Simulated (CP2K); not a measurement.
# BH (SMILES [BH]): AM1

What is the vertical electron affinity of BH at AM1? 

Program for the calculation: CP2K 2026.2.

2 further runs of the same task are left out: 2 set aside as unsound or not needed.

## 1. Starting point

BH: 2 atoms, total charge 0, spin state singlet. SMILES: `[BH]`. Geometry: the measured bond length.

Bond lengths: B1–H2 1.232 Å.

## 2. A single-point energy at AM1

Input file molecule.inp:

```
&FORCE_EVAL
  METHOD QUICKSTEP
  &DFT
    &QS
      METHOD AM1
      EPS_DEFAULT 1.0E-10
      &SE
        &COULOMB
          CUTOFF [angstrom] 50
          RC_RANGE [angstrom] 0
        &END
        &EXCHANGE
          CUTOFF [angstrom] 50
          RC_RANGE [angstrom] 0
        &END
      &END
    &END
    ! cluster boundary conditions
    &POISSON
      PERIODIC NONE
      POISSON_SOLVER ANALYTIC
    &END
    ! SCF settings
    &SCF
      SCF_GUESS ATOMIC
      EPS_SCF 1.0E-07
      MAX_SCF 150
      ADDED_MOS 2
      &DIAGONALIZATION
        ALGORITHM STANDARD
      &END
      &MIXING
        METHOD DIRECT_P_MIXING
        ALPHA 0.4
      &END
    &END
    &PRINT
      &MOMENTS
        PERIODIC F
        REFERENCE COM
        MAX_MOMENT 1
      &END
      &MO ON
        ENERGIES T
        OCCUPATION_NUMBERS T
        NDIGITS 6
        &EACH
          QS_SCF 0
        &END
        ADD_LAST NUMERIC
      &END
      &HIRSHFELD OFF
      &END
    &END
  &END
  ! structure
  &SUBSYS
    &CELL
      ABC 10 10 11.2
      PERIODIC NONE
    &END
    &COORD
      B      0.000000     0.000000     0.000000
      H      0.000000     0.000000     1.232400
    &END
    &TOPOLOGY
      &CENTER_COORDINATES
      &END
    &END
  &END
&END

&GLOBAL
  PROJECT molecule
  RUN_TYPE ENERGY
  PRINT_LEVEL MEDIUM
&END
```

Command:

```console
$ OMP_NUM_THREADS=1 cp2k.psmp -i molecule.inp > molecule.out 2>&1
```

Standard output (excerpt; [...] marks lines left out):

```text
CP2K| version string:                                       CP2K version 2026.2
[...]
 GLOBAL| Method name                                                        CP2K
[...]
 GLOBAL| Run type                                                         ENERGY
[...]
                             - Atoms:                                          2
[...]
                             - Spherical basis functions:                      5
[...]
 Number of electrons:                                                          4
[...]
     1 P_Mix/Diag. 0.40E+00    0.0     1.19950128        -1.8466169881 -1.85E+00
[...]
    14 DIIS/Diag.  0.20E-11    0.0     5.1119E-09        -2.9284148032 -1.07E-14
  *** SCF run converged in    14 steps ***
  Core-core repulsion energy [eV]:                             26.75892263923345
  Core Hamiltonian energy [eV]:                              -104.23117706224586
  Two-electron integral energy [eV]:                           -4.42792975487291
  Electronic energy [eV]:                                    -106.44514193968232
  Total energy [eV]:                                          -79.68621930044887
  Atomic reference energy [eV]:                                83.25755685912971
  Heat of formation [kcal/mol]:                                82.35700712094734
[...]
 SE_DIPOLE| Moment [Debye]         -0.00000000      -0.00000000       0.88535629
 SE_DIPOLE| Derivative [a.u.]       0.00000000       0.00000000       0.00000000
 ENERGY| Total FORCE_EVAL ( QS ) energy [hartree]             -2.928414803176183
[...]
```

It took 1.6 s on 1 thread of Intel Xeon Platinum 8488C (Sapphire Rapids), shared host; peak memory 0.18 GiB.

## 3. The doublet anion

Input file molecule.inp:

```
&GLOBAL
   PROJECT molecule
   RUN_TYPE ENERGY
   PRINT_LEVEL MEDIUM
&END GLOBAL

&FORCE_EVAL
   METHOD QUICKSTEP
   &DFT
      CHARGE -1
      MULTIPLICITY 2
      UKS T
      &QS
         METHOD AM1
         EPS_DEFAULT 1.0E-10
         &SE
            &COULOMB
               CUTOFF [angstrom] 50
               RC_RANGE [angstrom] 0
            &END COULOMB
            &EXCHANGE
               CUTOFF [angstrom] 50
               RC_RANGE [angstrom] 0
            &END EXCHANGE
         &END SE
      &END QS
      # cluster boundary conditions
      &POISSON
         PERIODIC NONE
         POISSON_SOLVER ANALYTIC
      &END POISSON
      # self-consistent field
      &SCF
         SCF_GUESS ATOMIC
         EPS_SCF 1.0E-07
         MAX_SCF 150
         ADDED_MOS 2
         &DIAGONALIZATION
            ALGORITHM STANDARD
         &END DIAGONALIZATION
         &MIXING
            METHOD DIRECT_P_MIXING
            ALPHA 0.4
         &END MIXING
      &END SCF
      &PRINT
         &MOMENTS
            PERIODIC F
            REFERENCE COM
            MAX_MOMENT 1
         &END MOMENTS
         &MO ON
            ENERGIES T
            OCCUPATION_NUMBERS T
            NDIGITS 6
            &EACH
               QS_SCF 0
            &END EACH
            ADD_LAST NUMERIC
         &END MO
         &HIRSHFELD OFF
         &END HIRSHFELD
      &END PRINT
   &END DFT
   # atoms, cell and kinds
   &SUBSYS
      &CELL
         ABC [angstrom] 10 10 11.2
         PERIODIC NONE
      &END CELL
      &COORD
         B      0.000000     0.000000     0.000000
         H      0.000000     0.000000     1.232400
      &END COORD
      &TOPOLOGY
         &CENTER_COORDINATES
         &END CENTER_COORDINATES
      &END TOPOLOGY
   &END SUBSYS
&END FORCE_EVAL
```

Command:

```console
$ OMP_NUM_THREADS=1 cp2k.psmp molecule.inp > molecule.out
```

Standard output (excerpt; [...] marks lines left out):

```text
CP2K| version string:                                       CP2K version 2026.2
[...]
 GLOBAL| Method name                                                        CP2K
[...]
 GLOBAL| Run type                                                         ENERGY
[...]
                             - Atoms:                                          2
[...]
                             - Spherical basis functions:                      5
[...]
 Number of electrons:                                                          3
[...]
     1 P_Mix/Diag. 0.40E+00    0.0     0.52500000        -1.8614448086 -1.86E+00
[...]
    13 DIIS/Diag.  0.80E-08    0.0     0.00000005        -2.8460025654 -3.39E-12
  *** SCF run converged in    13 steps ***
  Core-core repulsion energy [eV]:                             26.75892263923345
  Core Hamiltonian energy [eV]:                              -127.02015432865704
  Two-electron integral energy [eV]:                           45.63512685248807
  Electronic energy [eV]:                                    -104.20259090241301
  Total energy [eV]:                                          -77.44366826317955
  Atomic reference energy [eV]:                                83.25755685912971
  Heat of formation [kcal/mol]:                               134.07146667869813
[...]
 SE_DIPOLE| Moment [Debye]         -0.00000000      -0.00000000       0.19684320
 SE_DIPOLE| Derivative [a.u.]       0.00000000       0.00000000       0.00000000
 ENERGY| Total FORCE_EVAL ( QS ) energy [hartree]             -2.846002565375605
[...]
```

It took 1.6 s on 1 thread of Intel Xeon Platinum 8488C (Sapphire Rapids), shared host; peak memory 0.19 GiB.

## 4. Results

Level: AM1.

| quantity | value |
| --- | --- |
| singlet BH: total energy | -2.92841 Eh |
| singlet BH: dipole moment | 0.89 D |
| singlet BH: HOMO energy | -8.96 eV |
| singlet BH: LUMO energy | 2.26 eV |
| singlet BH: HOMO–LUMO gap | 11.21 eV |
| singlet BH: heat of formation | 82.4 kcal/mol |
| doublet anion: total energy | -2.84600 Eh |
| doublet anion: HOMO energy (highest over α and β) | 2.23 eV |
| doublet anion: LUMO energy (lowest over α and β) | 9.59 eV |
| doublet anion: heat of formation | 134.1 kcal/mol |
| vertical electron affinity (to the doublet anion) | -2.243 eV |

In words: The anion lies 2.24 eV (216 kJ/mol) above the neutral: the electron isn't bound at this level. 
